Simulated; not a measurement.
The molecule OH, multiplicity 2 (the spin of the measured ground state).

Seven points along R, fitted to fifth degree in 1/R; most abundant isotopes. In def2 and cc sets the state is the lowest found near the PBE0 minimum, followed along R.

Correlated levels freeze the cores.

The values were computed with an electronic-structure code (Gaussian orbitals). Each number belongs to the level named beside it.

Energies at CCSD/aug-cc-pVTZ:

| R (Å) | E (hartree) |
|---|---|
| 0.902853 | -75.63481623 |
| 0.927123 | -75.63779890 |
| 0.949451 | -75.63926973 |
| 0.974693 | -75.63968296 |
| 0.999934 | -75.63897316 |
| 1.029058 | -75.63699426 |
| 1.063036 | -75.63341277 |

Q: With a reduced mass of 0.9481 u, find the minimum, the force constant and the constants.

A: A fifth-degree polynomial in 1/R puts the minimum at r_e = 0.9707 Å with force constant 788 N/m. Then ω_e = (1/2πc)√(k/μ) = 3757 cm⁻¹ and B_e = h/(8π²cμr_e²) = 18.87 cm⁻¹; the cubic and quartic terms give α_e = 0.70 and ω_e x_e = 81 cm⁻¹.

The program is a code for electronic structure.
